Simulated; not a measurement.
The input, for the program:

```yaml
crystal:
  periodic: [false, false, false]
  atoms:
    - {symbol: Si, position_ang: [0.000000, -0.069187, 1.382306]}
    - {symbol: Al, position_ang: [0.000000, 0.017783, -1.480374]}
    - {symbol: H, position_ang: [0.000000, 1.451836, 1.111195]}
basis:
  gaussian: {orbitals: 6-31G}
magnetization: {spin_polarized: true, initial_magnetization: 0}
hamiltonian: {pseudopotentials: {relativity: scalar}}
correlation: {method: bccd, electrons: valence, diis_vectors: 12}
accuracy: high
```

```sh
$ dft run in.yaml --threads 1 --pin off --events-out ev --progress --plain --max-ram 2393MiB
```

The program prints:

```
589 factors; integrals over basis functions are off by at most 3.6e-9 eV
mean field evaluation 1: about -14481.7371 eV, gradient 3.9e0 eV
mean field evaluation 2: about -14481.7378 eV, gradient 3.9e0 eV
mean field evaluation 4: about -14482.0388 eV, gradient 4.7e-1 eV
mean field evaluation 8: about -14482.0449 eV, gradient 9.9e-4 eV
mean field evaluation 16: about -14482.0432 eV, gradient 1.5e-1 eV
mean field evaluation 32: about -14482.2454 eV, gradient 7.4e-1 eV
mean field evaluation 64: about -14481.5839 eV, gradient 5.6e-6 eV
mean field evaluation 96: about -14482.0449 eV, gradient 2.4e-5 eV
mean field evaluation 128: about -14481.8863 eV, gradient 2.1e0 eV
mean field evaluation 160: about -14482.0508 eV, gradient 2.1e0 eV
...
cycle  35  -2.43585292 eV  change    2.0e-9 eV  update   5.7e-9
cycle  36  -2.43585292 eV  change   4.6e-10 eV  update   5.3e-9
cycle  37  -2.43585292 eV  change   8.7e-11 eV  update   5.2e-9
cycle  38  -2.43585292 eV  change   -1.3e-9 eV  update   5.1e-9
cycle  39  -2.43585293 eV  change   -1.2e-9 eV  update   4.9e-9
cycle  40  -2.43585293 eV  change  -5.5e-10 eV  update   4.4e-9
cycle  41  -2.43585292 eV  change    1.8e-9 eV  update   3.6e-9
cycle  42  -2.43585292 eV  change    1.1e-9 eV  update   2.4e-9
cycle  43  -2.43585292 eV  change   1.6e-10 eV  update   1.4e-9
cycle  44  -2.43585292 eV  change  -1.4e-10 eV  update  7.2e-10
WARN: the results are in doubt because among natural orbitals full CI differs from the method by +0.225 eV
Total energy: -14484.90362484 eV, -532.3103899925 hartree
Relativity: scalar
In doubt: among natural orbitals full CI differs from the method by +0.225 eV
```

Ran on 1 thread of Arm Neoverse V2, shared host: 5.5 s wall, 0.08 GiB peak host memory.
